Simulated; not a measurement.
I need a comparison of dispersion corrections of C2H4F3N, SMILES CNC(F)(F)F. Use the program, Python API. Use (for the species named): PBE, def2-SVP basis, multiplicity 1, D3BJ dispersion.

Script `disp_c2h4f3n.py`:
```python
# -*- coding: utf-8 -*-
"""Size of D3 and D4 in C2H4F3N."""

import dft as az
from rdkit import Chem
from rdkit.Chem import AllChem


def main():
    # start geometry from RDKit
    rd = Chem.AddHs(Chem.MolFromSmiles("CNC(F)(F)F"))
    AllChem.EmbedMolecule(rd, randomSeed=841)
    AllChem.UFFOptimizeMolecule(rd)
    molecule = az.Crystal.molecule()
    for atom, xyz in zip(rd.GetAtoms(), rd.GetConformer().GetPositions()):
        molecule = molecule.atom(atom.GetSymbol(), xyz.round(5).tolist())

    calc = molecule.calculation().basis(gaussian="def2-SVP")
    for name in ["pbe", "revpbe"]:
        for correction in ("d3bj", "d4"):
            rep = calc.functional(name, dispersion=correction).run(threads=1).report
            print(f"{name:8s} {correction:5s} total {rep['free_energy_ev']:.5f} eV, of which dispersion {1000 * rep['dispersion']['energy']['ev']:.2f} meV")


if __name__ == "__main__":
    main()
```

```console
$ python disp_c2h4f3n.py
pbe      d3bj  total -11759.08121 eV, of which dispersion -160.05 meV
pbe      d4    total -11759.08303 eV, of which dispersion -161.88 meV
revpbe   d3bj  total -11767.61804 eV, of which dispersion -427.91 meV
revpbe   d4    total -11767.79689 eV, of which dispersion -606.76 meV
```

Caveats:
- Total energies depend on the basis set; only differences at equal settings carry meaning.
- The geometry is a force-field or estimated start, not a minimum of this method, and the basis set is short of its limit. D4 holds the three-body term, and d3bj doesn't.
- Wall time of the script: 10 s on 1 thread of Arm Neoverse V2, on a shared host, peak memory 0.25 GiB.
